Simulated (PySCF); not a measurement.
An unknown is described by computed data only.

Formula: C8H11N.

| Quantity | Value |
| --- | --- |
| UV, strongest line | among the 10 lowest singlet transitions: S8 at 8.41 eV (147 nm, f = 0.013) [TDDFT B3LYP/def2-SVPD] |
| Dipole | 4.40 D [B3LYP/def2-SVPD] |
| XPS | C1s 290.6, C1s 290.6, C1s 290.7, C1s 290.8, C1s 290.9, C1s 290.9, C1s 291.8, C1s 291.9, N1s 404.6 eV [ΔSCF SCAN, pcX-2 on the ionised atom, pcseg-1 elsewhere, spin-free X2C] |
| Triplet | lowest triplet excitation (Tamm–Dancoff): 6.26 eV [TDA B3LYP/def2-SVPD] |
| Polarisability | 89.9 au [B3LYP/def2-SVPD] |
| Rotational structure | rotational constants A, B, C: 3.009, 1.431, 1.337 GHz [PBE0-D3(BJ)/def2-SVP] |
| 13C NMR | chemical shifts (computed TMS as zero) by class: 133.1 (1 C), 35.8 (1 C), 35.4 (1 C), 33.5 (1 C), 32.5 (1 C), 27.0 (1 C), 24.5 (1 C), 22.5 (1 C) ppm [GIAO HF/pcSseg-1] |

Gas-phase values; electronic properties from PySCF, density fitting. Levels stand in brackets. Isolated species at its PBE0-D3(BJ)/def2-SVP geometry, gas phase. NMR classes are plain means over equivalent atoms (diastereotopic ones count apart unless rotation or inversion swaps them), as if these changed places fast.

Problem. Propose a structure and show how it fits.

Solution. Numbering: `[N:1]#[C:2][C@@H:3]1[CH2:4][C@@H:5]2[CH2:6][CH2:7][C@H:8]1[CH2:9]2`. Its formula, C8H11N, gives 4 degrees of unsaturation: 2 rings and 2 π bonds in the structure found. 8 carbons fall into 8 classes; from least to most shielded: nitrile carbon [C2] (133.1 ppm), sp3 carbon at a ring junction [C8] (35.8 ppm), ring CH2 carbon [C9] (35.4 ppm), ring CH2 carbon [C4] (33.5 ppm), sp3 carbon at a ring junction [C5] (32.5 ppm), ring CH2 carbon [C6] (27.0 ppm), sp3 carbon next to a nitrile [C3] (24.5 ppm), ring CH2 carbon [C7] (22.5 ppm). The core levels belong to: C1s 290.6 eV, ring CH2 carbon [C7]; C1s 290.6 eV, ring CH2 carbon [C6]; C1s 290.7 eV, ring CH2 carbon [C9]; C1s 290.8 eV, sp3 carbon at a ring junction [C5]; C1s 290.9 eV, ring CH2 carbon [C4]; C1s 290.9 eV, sp3 carbon at a ring junction [C8]; C1s 291.8 eV, sp3 carbon next to a nitrile [C3]; C1s 291.9 eV, nitrile carbon [C2]; N1s 404.6 eV, nitrile nitrogen [N1]. The optimised geometry has point group C1 and is an asymmetric top. Structure: `[C@@H]12CC[C@H](C2)C[C@H]1C#N`. Computed isomers that give other values at the same levels: `Cc1ccc(CN)cc1` (core binding energies: C1s 289.9, C1s 290.0 (×2), C1s 290.0 (×2), C1s 290.1, C1s 290.7, C1s 291.3, N1s 404.7 eV); `CCCc1cccnc1` (rotational constant A: 4.480 GHz; this holds for the one conformer computed); `CN(C)c1ccccc1` (rotational constant A: 3.501 GHz; this holds for the one conformer computed). The assignments are read from this structure; whether some other isomer fits the data as well wasn't checked. The mirror image fits equally.

Time and hardware: 7 timed runs behind this (inputs of 20 atoms) needed 18 s to 8.1 min of wall time each (median 99 s), on one thread of Arm Neoverse V2 (where recorded). Among them: HF/pcSseg-1 NMR shielding, 18 s; PBE0-D3(BJ)/def2-SVP geometry optimisation (3 runs), 66 to 99 s each; TDDFT B3LYP/def2-SVPD, 8.1 min. This isn't a like-for-like benchmark. Some hosts were shared with other jobs, which can slow a run.
